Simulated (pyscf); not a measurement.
H₂C⁺–CH₃ → HC⁺=CH₂ + hydrogen (H₂), a multi-bond step (singlet surface; C–H, C–H, C–H broken, C–H, H–H formed). PySCF, gas phase, ωB97X-D3(BJ)/def2-SVP geometries. Energies in eV from the reactant's lowest minimum found.

Small-basis levels: PySCF, no dispersion term, spherical d functions. AM1 to PM7: differences of heats of formation from MOPAC, which are fitted to 298 K values and so differ in kind from electronic energies by zero-point and thermal terms. Cost: rough CPU time at the saddle relative to B3LYP/6-31G*, from one job on a shared machine.

| level | barrier | reaction energy | cost |
|---|---|---|---|
| HF/3-21G | 5.61 | +2.22 | 0.05 |
| MP2/6-31G* | 5.63 | +2.76 | 0.1 |
| SVWN5/6-31G* | 5.27 | +3.24 | 0.6 |
| M06-2X/6-31G* | 5.39 | +2.85 | 2 |
| B3LYP/def2-SVP | 5.15 | +2.75 | 1 |
| AM1 | 4.80 | +1.25 | – |
| PM3 | 4.73 | +0.75 | – |
| PM6 | 3.16 | +0.17 | – |
| PM7 | 3.15 | -0.18 | – |
| ωB97M-D3(BJ)/def2-TZVP | 5.06 | +2.72 | – |

Against the last row the barrier runs from -1.92 (PM7) to +0.57 eV (MP2/6-31G*). ωB97M-D3(BJ)/def2-TZVP has limits of its own. The reactant's minimum is the hydrogen-bridged ethyl cation, with one H shared between the two carbons, not the open H₂C⁺–CH₃ form. One saddle was located; it need not be the lowest between these sides. At the saddle the closed-shell solution is unstable to symmetry breaking, so treat all the barriers with care; the reaction energies don't depend on the saddle.
